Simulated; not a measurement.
A geometry optimisation was started from the structure below. [methylamine]+ (intended: bonds 3 C–H, 1 C–N, 2 H–N), every atom displaced at random, sigma 0.30 A.

```xyz
7

C     -0.3572     0.4073    -0.7024
N      0.6985     0.1975     0.1072
H     -1.6984    -0.4850    -0.7478
H     -0.7548     0.7770    -0.0134
H     -0.7562    -0.0753     0.9001
H      1.3581    -1.1798     0.3665
H      1.5101     0.3582     0.0898
```
Charge +1, spin multiplicity 2.

### Question
Does this structure survive relaxation with PBE/def2-TZVP, unrestricted, and what comes out?

### Answer
After 35 energy evaluations the energy has fallen by 1224.5 kJ/mol and the intended bonds are there. Against the start: Newly counted as bonds: C1–H3 (1.61 → 1.12 Å), C1–H5 (1.72 → 1.12 Å), N2–H6 (1.55 → 1.03 Å). The end point (Cs): minimum.

Final geometry:
```xyz
7

C     -0.5667     0.1624    -0.0215
N      0.7988    -0.1584     0.0179
H     -1.0767    -0.4661    -0.7925
H     -0.7397     1.2287    -0.1879
H     -1.0613    -0.1946     0.9159
H      1.1149    -1.1254     0.1630
H      1.5307     0.5533    -0.0950
```

At the end point <S²> = 0.75. Bonds are judged by distance (1.2 times the sum of covalent radii, 1.32 for bridging hydrogen, 1.5 where pieces are held stiffly; atoms across a flat four-ring of two O, N, S or halogen bridges, and doubly bridged s-block atoms, are not joined).
